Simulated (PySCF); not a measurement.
C2HClO, SMILES O=C=CCl, point group Cs.

Force field and properties: PBE0/pcSseg-1 (PySCF, grid level 2). Vibrational terms come from second-order perturbation theory with semi-diagonal cubic constants, by steps of ±0.6 along the normal coordinates of each isotopologue. The parent has the commonest isotopes.

Equilibrium geometry (Å):

```
atom        x        y        z
  O1   1.9972  -0.2519  -0.0202
  C2   0.8561  -0.0510  -0.0105
  C3  -0.4337   0.1935   0.0024
 Cl4  -1.5892  -1.0882  -0.1502
  H5  -0.7959   1.2090   0.1097
```

Question: Give the equilibrium and ground-state rotational constants (MHz) of parent; ²H at 5; ¹⁸O at 1; ¹³C at 3, ²H at 5; ³⁷Cl at 4; ¹³C at 3; ¹⁸O at 1, ²H at 5.

Answer: 
```json
{"species": "parent", "Ae": "37769", "Be": "2971", "Ce": "2754.4", "A0": "37926", "B0": "2963.4", "C0": "2745", "Δ0 (u Å²)": "0.246", "harmonic ZPE (cm⁻¹)": "5327"}
{"species": "²H at 5", "Ae": "30345", "Be": "2971", "Ce": "2706", "A0": "30393", "B0": "2964.8", "C0": "2697.7", "Δ0 (u Å²)": "0.252", "harmonic ZPE (cm⁻¹)": "4673"}
{"species": "¹⁸O at 1", "Ae": "37164", "Be": "2808.8", "Ce": "2611.4", "A0": "37322", "B0": "2801.5", "C0": "2602.6", "Δ0 (u Å²)": "0.249", "harmonic ZPE (cm⁻¹)": "5293"}
{"species": "¹³C at 3, ²H at 5", "Ae": "29460", "Be": "2971", "Ce": "2698.8", "A0": "29508", "B0": "2965", "C0": "2690.5", "Δ0 (u Å²)": "0.258", "harmonic ZPE (cm⁻¹)": "4631"}
{"species": "³⁷Cl at 4", "Ae": "37556", "Be": "2902.1", "Ce": "2694", "A0": "37714", "B0": "2894.6", "C0": "2684.8", "Δ0 (u Å²)": "0.247", "harmonic ZPE (cm⁻¹)": "5323"}
{"species": "¹³C at 3", "Ae": "36318", "Be": "2971", "Ce": "2746.4", "A0": "36467", "B0": "2963.5", "C0": "2737", "Δ0 (u Å²)": "0.253", "harmonic ZPE (cm⁻¹)": "5287"}
{"species": "¹⁸O at 1, ²H at 5", "Ae": "29903", "Be": "2808.5", "Ce": "2567.4", "A0": "29952", "B0": "2802.7", "C0": "2559.5", "Δ0 (u Å²)": "0.255", "harmonic ZPE (cm⁻¹)": "4638"}
```

Δ0 = Ic − Ia − Ib from the ground-state constants.

Question: How is the parent's vibrational correction B0 − Be made up?

Answer: 
| axis | harmonic | Coriolis | cubic | total (MHz) |
| --- | --- | --- | --- | --- |
| a | 404 | -72.1 | -176 | 157 |
| b | 3.82 | -0.371 | -11.1 | -7.64 |
| c | 1.87 | -0.822 | -10.5 | -9.42 |

Question: And its quartic centrifugal distortion constants from the harmonic force field?

Answer: Asymmetric top, A reduction, Ir representation: ΔJ = 1.38 kHz, ΔJK = -105 kHz, ΔK = 3020 kHz, δJ = 0.25 kHz, δK = 6.29 kHz.

Question: Which nuclear quadrupole couplings χaa, χbb, χcc (MHz) does the parent show, at equilibrium and averaged?

Answer: 35Cl at 4: -53.5, 8.0, 45.5 and -53.2, 7.8, 45.5.

A mode lies under 250 cm⁻¹, where this perturbation treatment is rough.

Cost: the PySCF run behind this (5 atoms in its input) took 8.7 min (wall time) on one thread of Arm Neoverse V1, with a peak memory of 0.43 GiB. The host was shared, so the time is rough.
